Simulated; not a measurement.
How the smallest direct gap on the k points sampled of 2H MoSe₂ moves with the method

No measured gap is used here.

| level (code) | value (eV) | cell (Å³/atom) |
|---|---|---|
| LDA+SOC | 1.38 | 20.18 |
| BLYP | 1.43 | 20.18 |
| PBEsol+SOC | 1.39 | 20.18 |
| rVV10 | [?] | 21.33 |
| PBE0+SOC | 2.43 | 20.18 |

Problem. What belongs in the gaps?

Solution. 
- rVV10, value (eV): 1.31

At these levels the smallest gap is indirect and lower: LDA+SOC 0.76, BLYP 0.84, PBEsol+SOC 0.78, rVV10 0.80, PBE0+SOC 1.96 eV. Computed values are for a static lattice. Levels without +SOC have no spin–orbit coupling; where heavier elements are present it shifts gaps, mostly down, and can invert bands. The crystal itself was run without spin with BLYP, rVV10; a magnetic state was not tried in these runs. Values are at the measured cell; rVV10 at the level's own relaxed cell. Cutoffs and k meshes differ between the levels. The program's density-functional and Hartree–Fock values are scalar-relativistic unless marked +SOC, with PAW data made under PBE.
